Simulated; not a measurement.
Results of PBE (plane waves, PAW) for chalcopyrite AgGaSe2.

Run with plane-wave cutoff 520 eV, 8×8×8 k mesh, Fermi–Dirac smearing 0.01 eV, no spin polarisation, scalar-relativistic PAW data made under PBE.

Shape and atoms are relaxed at each volume.

Pressure at four volumes; x = ln(V/25.734 Å³). One pressure is withheld.

```tsv
V (Å³/atom)	x	P (GPa)
24.705	-0.0408	2.26
25.734	0.0000	-0.01
26.249	0.0198	-0.95
26.763	0.0392	?
```

Problem. Pass a parabola P(x) through the three rows shown, estimate the bulk modulus and its pressure derivative near zero pressure, and predict the withheld pressure.

Solution. Slopes between the rows: (-0.01 − (2.26))/(0.0000 − (-0.0408)) = -55.64 and (-0.95 − (-0.01))/(0.0198 − (0.0000)) = -47.47 GPa. Their difference over the span 0.0606 is c = 8.17/0.0606 = 134.8 GPa, so P(x) = 2.26 + (-55.64)(x − (-0.0408)) + 134.8 (x − (-0.0408))(x − (0.0000)). At the middle row B = −dP/dx = −[-55.64 + 134.8 × 0.0408] = 50.1 GPa, and B′ = dB/dP = 2c/B = 5.4. At x = 0.0392 the parabola gives -1.77 GPa; the run gives -1.80 GPa. The Birch–Murnaghan fit to the energies at all volumes has B0 = 50.3 GPa and B′ = 4.9.

Note: the bulk modulus comes from volumes at which shape and atoms were relaxed.

The program is a code for electronic structure.
